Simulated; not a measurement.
BH₅OSi (`BO[SiH3]`). Total charge 0; spin multiplicity 1.

```xyz
8

B    -1.528   -0.329   -0.011
O    -0.475    0.430   -0.370
Si    1.146    0.317   -0.040
H    -1.363   -1.299    0.682
H    -2.614   -0.006   -0.402
H     1.412   -0.865    0.819
H     1.558    1.561    0.652
H     1.866    0.191   -1.329
```

**Question.** List the harmonic frequencies (cm⁻¹, unscaled) at PBE0-D4/def2-TZVP. (An estimate is asked.)

**Answer.** The program gave: 92, 203, 279, 714, 728, 758, 949, 954, 966, 1021, 1059, 1229, 1396, 2233, 2252, 2253, 2537, 2634.

**Question.** Is this a minimum?

**Answer.** Yes, all 18 modes are real.

**Question.** Give the ideal-gas thermochemistry at 298.15 K and 1 bar (rigid rotor, harmonic oscillator; point group Cs, symmetry number 1).

**Answer.** Zero-point energy 133.1 kJ/mol; H(298) − E = 149.0 kJ/mol; entropy 292.2 J/(mol·K), of which translation 159.9, rotation 96.2, vibration 36.1; G(298) − E = 61.9 kJ/mol. Modes under 100 cm⁻¹ are hindered rotations or soft bends, so the harmonic entropy is rough.

**Question.** And at 400, 500, 600, 800 and 1000 K?

**Answer.** 
```csv
T (K),H − E (kJ/mol),S (J/mol/K),G − E (kJ/mol)
400,157.5,316.6,30.9
500,167.3,338.5,-1.9
600,178.4,358.6,-36.8
800,203.4,394.5,-112.2
1000,231.4,425.7,-194.3
```

Wall-clock times of runs on this molecule (8 atoms): PBE0-D4/def2-TZVP relaxation, 10 s; PBE0-D4/def2-TZVP vibrational analysis, 25 s. They ran on 4 threads of Arm Neoverse V2. The hosts were shared, and the program was a development build.
